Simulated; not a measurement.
Debugging a relaxed scan of one distance of H₅NSi, SMILES N[SiH3] (the Python package of the program (0.2.0)).

At the Python prompt:
```pycon
>>> from dataclasses import dataclass
>>> import warnings
>>> import dft as az
>>> import numpy as np
>>> @dataclass(frozen=True)
... class Settings:
...     basis: str = 'def2-SVP'
...     functional: str = 'PBE0'
...     dispersion: str = 'd4'
...     charge: int = 1
...
>>> opts = Settings()
>>> warnings.simplefilter('ignore', az.DeckWarning)
>>> molecule = (
...     az.Crystal.molecule()
...     .atom('N', (-0.0191, -1.1153, -0.1074))
...     .atom('Si', (0.1445, 0.608, -0.1519))
...     .atom('H', (-1.0939, -1.2741, -0.0765))
...     .atom('H', (0.4206, -1.4305, 0.7277))
...     .atom('H', (-0.5316, 1.1237, -1.3713))
...     .atom('H', (-0.4866, 1.1383, 1.0795))
...     .atom('H', (1.6274, 0.8819, -0.1458))
... )
>>> model = (
...     molecule.calculation()
...     .basis(gaussian=opts.basis)
...     .functional(opts.functional, dispersion=opts.dispersion)
...     .charge(opts.charge)
... )
>>> symbols = [site.symbol for site in molecule.cartesian_sites]
>>> pairs = [(0, 1), (0, 2), (0, 3), (1, 4), (1, 5), (1, 6)]
>>> print('held (A)   E (eV)        ', '  '.join(f'{symbols[i]}{i}-{symbols[j]}{j}' for i, j in pairs))
held (A)   E (eV)         N0-Si1  N0-H2  N0-H3  Si1-H4  Si1-H5  Si1-H6
>>> for length in [1.59, 1.73, 1.87, 2.08, 2.34]:
...     rep = model.relax(constraints=[az.DistanceConstraint((0, 1), at=length)], force_tolerance=0.02, max_steps=60).run().report
...     xyz = np.array(rep['positions_ang'])
...     print(f'{length:6.2f} {rep["free_energy_ev"]:14.5f}  ', '  '.join(f'{np.linalg.norm(xyz[i] - xyz[j]):.3f}' for i, j in pairs))
...
  1.59    -9430.67775   1.590  1.027  1.027  1.482  1.563  1.483
  1.73    -9431.21027   1.730  1.029  1.029  1.480  1.516  1.481
  1.87    -9431.30592   1.870  1.030  1.030  1.479  1.494  1.479
  2.08    -9431.06733   2.080  1.030  1.030  1.478  1.482  1.478
  2.34    -9430.55041   2.340  1.029  1.029  1.478  1.478  1.477
```

No error stopped it. What is wrong with the input all the same?

The fault: the net charge is wrong for this system. The change:

```diff
--- before
+++ after
@@
     dispersion: str = 'd4'
-    charge: int = 1
 
@@
     .functional(opts.functional, dispersion=opts.dispersion)
-    .charge(opts.charge)
 )
```

At the Python prompt:
```pycon
[earlier lines as before]
>>> @dataclass(frozen=True)
... class Settings:
...     basis: str = 'def2-SVP'
...     functional: str = 'PBE0'
...     dispersion: str = 'd4'
...
>>> opts = Settings()
>>> warnings.simplefilter('ignore', az.DeckWarning)
>>> molecule = (
...     az.Crystal.molecule()
...     .atom('N', (-0.0191, -1.1153, -0.1074))
...     .atom('Si', (0.1445, 0.608, -0.1519))
...     .atom('H', (-1.0939, -1.2741, -0.0765))
...     .atom('H', (0.4206, -1.4305, 0.7277))
...     .atom('H', (-0.5316, 1.1237, -1.3713))
...     .atom('H', (-0.4866, 1.1383, 1.0795))
...     .atom('H', (1.6274, 0.8819, -0.1458))
... )
>>> model = (
...     molecule.calculation()
...     .basis(gaussian=opts.basis)
...     .functional(opts.functional, dispersion=opts.dispersion)
... )
>>> symbols = [site.symbol for site in molecule.cartesian_sites]
>>> pairs = [(0, 1), (0, 2), (0, 3), (1, 4), (1, 5), (1, 6)]
>>> print('held (A)   E (eV)        ', '  '.join(f'{symbols[i]}{i}-{symbols[j]}{j}' for i, j in pairs))
held (A)   E (eV)         N0-Si1  N0-H2  N0-H3  Si1-H4  Si1-H5  Si1-H6
>>> for length in [1.59, 1.73, 1.87, 2.08, 2.34]:
...     rep = model.relax(constraints=[az.DistanceConstraint((0, 1), at=length)], force_tolerance=0.02, max_steps=60).run().report
...     xyz = np.array(rep['positions_ang'])
...     print(f'{length:6.2f} {rep["free_energy_ev"]:14.5f}  ', '  '.join(f'{np.linalg.norm(xyz[i] - xyz[j]):.3f}' for i, j in pairs))
...
  1.59    -9440.27226   1.590  1.012  1.012  1.499  1.508  1.499
  1.73    -9440.60549   1.730  1.014  1.014  1.494  1.504  1.494
  1.87    -9440.42111   1.870  1.019  1.019  1.491  1.499  1.491
  2.08    -9439.75228   2.080  1.024  1.024  1.488  1.495  1.488
  2.34    -9438.76982   2.340  1.029  1.029  1.487  1.492  1.487
```

Reading the output:
- Total energies depend on the basis set; only differences at equal settings carry meaning.
- The energies are electronic: no zero-point or thermal terms, and the basis set is short of its limit.
- The script silences the warnings on its input, which a real study should read.
- Run time: 43 s on 1 thread of Arm Neoverse V1, with other jobs on the host, peak memory 0.19 GiB.
